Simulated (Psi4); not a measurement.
# One shape, several levels: doublet C2H4O−

Wanted: a comparison of 3 runs (UHF/3-21G, U-wB97X-V/def2-SVPD, UDSD-PBEP86/def2-SVPD) of doublet C2H4O−. 

Program for the calculation: Psi4 1.11.

## 1. The structure to begin with

The species is C2H4O− (7 atoms), meant as a doublet with charge -1. As SMILES of the parent species, `CC=O`. The coordinates come from a PBE0-D4/def2-TZVP relaxation. That shape belongs to the parent species and isn't relaxed for this state.

Bond lengths: C1–C2 1.494 Å, C2–O3 1.200 Å, C1–H4 1.095 Å, C1–H5 1.089 Å, C1–H6 1.095 Å, C2–H7 1.113 Å. Angles: C1–C2–O3 124.8°, C1–C2–H7 115.0°, O3–C2–H7 120.2°, C2–C1–H4 109.4°, C2–C1–H5 110.9°, C2–C1–H6 109.4°, H4–C1–H5 110.2°, H4–C1–H6 106.5°, H5–C1–H6 110.2°.

## 2. The energy at UHF/3-21G (run 1)

File input.inp:

```
memory 2200 MB

molecule mol {
  -1 2
  C     -0.499870     0.318980    -0.256180
  C      0.667960    -0.423170     0.307880
  O      1.559240    -0.892950    -0.343730
  H     -1.426940    -0.181110     0.041630
  H     -0.436060     0.378160    -1.341720
  H     -0.535360     1.324010     0.176110
  H      0.671030    -0.523920     1.416030
  units angstrom
  symmetry c1
  no_reorient
  no_com
}

set {
  reference     uhf
  puream        true
  e_convergence 1e-09
  d_convergence 1e-08
  scf_type      pk
  maxiter       100
}

e_tot, wfn = energy('hf/3-21G', return_wfn=True)
oeprop(wfn, 'DIPOLE', 'QUADRUPOLE', 'MULLIKEN_CHARGES', title='HF')
```

Run with:

```sh
$ psi4 -n 1 input.inp input.out
```

input.out:

```text
[...]
  Running in c1 symmetry.
[...]
  Nuclear repulsion =   69.998184062907569
[...]
  Multiplicity = 2
[...]
  Nalpha       = 13
  Nbeta        = 12
[...]
    Number of basis functions: 35
[...]
   @UHF iter   1:  -151.80539763757781   -5.20808e-01   1.45520e-02 ADIIS/DIIS
[...]
   @UHF iter  16:  -151.93655593376275   -7.95808e-13   5.81049e-09 DIIS
[...]
   @S^2 Observed:                7.608685043E-01
[...]
  @UHF Final Energy:  -151.93655593376275
   => Energetics <=
    Nuclear Repulsion Energy =             69.9981840629075691
    One-Electron Energy =                -352.4661602359801691
    Two-Electron Energy =                 130.5314202393098526
    Total Energy =                       -151.9365559337627474
  UHF NO Occupations:
  HONO-2 :   11  A 1.9981358
  HONO-1 :   12  A 1.9980707
[...]
 Multipole Moments:
 ------------------------------------------------------------------------------------
     Multipole            Electronic (a.u.)      Nuclear  (a.u.)        Total (a.u.)
 ------------------------------------------------------------------------------------
 L = 1.  Multiply by 2.5417464519 to convert [e a0] to [Debye]
 Dipole X            :        -24.1439369           22.2139763           -1.9299606
 Dipole Y            :         13.9283989          -12.7964694            1.1319295
 Dipole Z            :          4.1852629           -4.0583569            0.1269059
 Magnitude           :                                                    2.2410081
 L = 2.  Multiply by 1.3450342976 to convert [e a0^2] to [Debye ang]
 Quadrupole XX       :       -117.9573329           94.9520290          -23.0053040
 Quadrupole XY       :         56.6090939          -52.7021220            3.9069720
[...]
  Mulliken Charges: (a.u.)
   Center  Symbol    Alpha    Beta     Spin     Total
       1     C     3.23646  3.38927 -0.15281 -0.62572
       2     C     3.30340  2.60761  0.69579  0.08900
       3     O     4.59117  4.15918  0.43199 -0.75035
       4     H     0.47766  0.42425  0.05341  0.09809
       5     H     0.43432  0.42648  0.00784  0.13921
       6     H     0.47765  0.42425  0.05339  0.09810
       7     H     0.47936  0.56896 -0.08960 -0.04832
   Total alpha = 13.00000, Total beta = 12.00000, Total charge = -1.00000
    Psi4 run time: 0:00:01.18
```

It took 2 s on 1 thread of Intel Xeon 6975P-C (Granite Rapids), shared host; peak memory 0.18 GiB.

## 3. A single-point energy at U-wB97X-V/def2-SVPD (run 2)

File run.py:

```python
import numpy as np
from ase.calculators.psi4 import Psi4
from ase import Atoms

mol = Atoms(['C', 'C', 'O', 'H', 'H', 'H', 'H'], positions=[
    [-0.499870, 0.318980, -0.256180],
    [0.667960, -0.423170, 0.307880],
    [1.559240, -0.892950, -0.343730],
    [-1.426940, -0.181110, 0.041630],
    [-0.436060, 0.378160, -1.341720],
    [-0.535360, 1.324010, 0.176110],
    [0.671030, -0.523920, 1.416030],
])
calc = Psi4(atoms=mol, method='wb97x-v', basis='def2-SVPD', memory='2200MB', num_threads=1, charge=-1, multiplicity=2, label='calc', reference='uks')
calc.psi4.set_options({'puream': True, 'e_convergence': 1e-09, 'd_convergence': 1e-08, 'scf_type': 'pk', 'dft_radial_points': 99, 'dft_spherical_points': 590, 'maxiter': 100})
mol.calc = calc

print(f'energy: {mol.get_potential_energy():.6f} eV')
```

Run with:

```sh
$ python run.py
```

calc.dat:

```text
[...]
  Running in c1 symmetry.
[...]
  Nuclear repulsion =   69.998184062907569
[...]
  Multiplicity = 2
[...]
  Nalpha       = 13
  Nbeta        = 12
[...]
    Number of basis functions: 95
[...]
   @UKS iter   1:  -153.32221761534069   -2.76712e-01   7.89359e-03 DIIS/ADIIS
[...]
   @UKS iter  15:  -153.61363442105466   -2.69438e-11   6.47974e-09 DIIS
[...]
   @S^2 Observed:                7.541935411E-01
[...]
    Orbital Energies [Eh]
    ---------------------
    Alpha Occupied:
       1A    -18.917950     2A    -10.070304     3A    -10.044664
       4A     -0.881455     5A     -0.639770     6A     -0.436668
       7A     -0.342050     8A     -0.328384     9A     -0.288447
      10A     -0.258171    11A     -0.228477    12A     -0.090997
      13A      0.061963
    Alpha Virtual:
      14A      0.249966    15A      0.278923    16A      0.321758
      17A      0.325088    18A      0.346890    19A      0.361562
      20A      0.365845    21A      0.374661    22A      0.402972
      23A      0.432225    24A      0.446021    25A      0.470925
[...]
  @UKS Final Energy:  -153.61363442105466
   => Energetics <=
    Nuclear Repulsion Energy =             69.9981840629075691
    One-Electron Energy =                -352.7341314100798400
    Two-Electron Energy =                 143.6017699973131698
    DFT Exchange-Correlation Energy =     -14.5789513601683840
    Empirical Dispersion Energy =           0.0000000000000000
    VV10 Nonlocal Energy =                  0.0994942889728322
    Total Energy =                       -153.6136344210546554
[...]
 Multipole Moments:
 ------------------------------------------------------------------------------------
     Multipole            Electronic (a.u.)      Nuclear  (a.u.)        Total (a.u.)
 ------------------------------------------------------------------------------------
 L = 1.  Multiply by 2.5417464519 to convert [e a0] to [Debye]
 Dipole X            :          2.8911498           -3.7623327           -0.8711829
 Dipole Y            :         -1.6525277            2.1694872            0.5169596
 Dipole Z            :         -0.6728908            0.6630046           -0.0098862
 Magnitude           :                                                    1.0130670
[...]
```

On the terminal:

```text
energy: -4180.039905 eV
```

Wall time 98 s (1 thread of Intel Xeon 6975P-C (Granite Rapids), shared host); peak memory 0.99 GiB.

## 4. The energy at UDSD-PBEP86/def2-SVPD (density fitting for correlation) (run 3)

File job.in:

```
memory 2.2 GB

molecule mol {
  -1 2
  C     -0.499870     0.318980    -0.256180
  C      0.667960    -0.423170     0.307880
  O      1.559240    -0.892950    -0.343730
  H     -1.426940    -0.181110     0.041630
  H     -0.436060     0.378160    -1.341720
  H     -0.535360     1.324010     0.176110
  H      0.671030    -0.523920     1.416030
  symmetry c1
  no_reorient
  no_com
}

set basis def2-SVPD
set reference uks
set puream true
set e_convergence 1e-09
set d_convergence 1e-08
set scf_type pk
set dft_radial_points 99
set dft_spherical_points 590
set num_frozen_docc 3
set maxiter 100

e_tot, wfn = energy('dsd-pbep86', return_wfn=True)
```

Run with:

```sh
$ psi4 -n 1 job.in job.out
```

job.out:

```text
[...]
  Running in c1 symmetry.
[...]
  Nuclear repulsion =   69.998184062907569
[...]
  Multiplicity = 2
[...]
  Nalpha       = 13
  Nbeta        = 12
[...]
    Number of basis functions: 95
[...]
   @UKS iter   1:  -152.85485033256950   -3.25943e-01   7.03311e-03 ADIIS/DIIS
[...]
   @UKS iter  16:  -153.09446203317614   -2.92744e-12   4.02632e-09 DIIS
[...]
   @S^2 Observed:                7.621719751E-01
[...]
    Orbital Energies [Eh]
    ---------------------
    Alpha Occupied:
       1A    -19.750229     2A    -10.649605     3A    -10.627788
       4A     -0.980289     5A     -0.682823     6A     -0.462436
       7A     -0.347927     8A     -0.332914     9A     -0.294775
      10A     -0.264862    11A     -0.245060    12A     -0.089927
      13A      0.069590
    Alpha Virtual:
      14A      0.234184    15A      0.263607    16A      0.308471
      17A      0.309933    18A      0.333063    19A      0.347098
      20A      0.352471    21A      0.360074    22A      0.387327
      23A      0.418791    24A      0.433251    25A      0.459401
[...]
  @UKS Final Energy:  -153.09446203317614
   => Energetics <=
    Nuclear Repulsion Energy =             69.9981840629075691
    One-Electron Energy =                -352.7490963000125817
    Two-Electron Energy =                 135.6943481337789592
    DFT Exchange-Correlation Energy =      -6.0378979298500921
    Empirical Dispersion Energy =           0.0000000000000000
    VV10 Nonlocal Energy =                  0.0000000000000000
    Total Energy =                       -153.0944620331761428
[...]
 Multipole Moments:
 ------------------------------------------------------------------------------------
     Multipole            Electronic (a.u.)      Nuclear  (a.u.)        Total (a.u.)
 ------------------------------------------------------------------------------------
 L = 1.  Multiply by 2.5417464519 to convert [e a0] to [Debye]
 Dipole X            :        -24.2194219           22.2139763           -2.0054457
 Dipole Y            :         13.9663905          -12.7964694            1.1699211
 Dipole Z            :          4.2605720           -4.0583569            0.2022151
 Magnitude           :                                                    2.3305404
[...]
```

Wall time 22 s (1 thread of Intel Xeon 6975P-C (Granite Rapids), shared host); peak memory 0.9 GiB.

## 5. All runs side by side

```tsv
run	level	integration grid	frozen core orbitals	energy (Eh)	HOMO energy (eV)	LUMO energy (eV)	⟨S²⟩	wall time
1	UHF/3-21G	–	0	-151.936556	1.89	13.43	0.761	2 s
2	U-wB97X-V/def2-SVPD	99 radial × 590 angular	0	-153.613634	1.69	6.80	0.754	98 s
3	UDSD-PBEP86/def2-SVPD (density fitting for correlation)	99 radial × 590 angular	3	-153.352594	1.89	6.37	0.762	22 s
```

## 6. Summary of results

| quantity | value |
| --- | --- |
| run 3: total energy | -153.35259 Eh |
| run 3: HOMO energy (SCF part's orbitals) (highest over α and β) | 1.89 eV |
| run 3: LUMO energy (SCF part's orbitals) (lowest over α and β) | 6.37 eV |
| run 3: ⟨S²⟩ | 0.762 |

**Reading.** Totals of different functionals can't be ranked against each other. In runs 1, 2, 3 the HOMO lies above zero, so the outermost electron may be held by the basis alone. All runs together took 2 min, the longest 98 s.
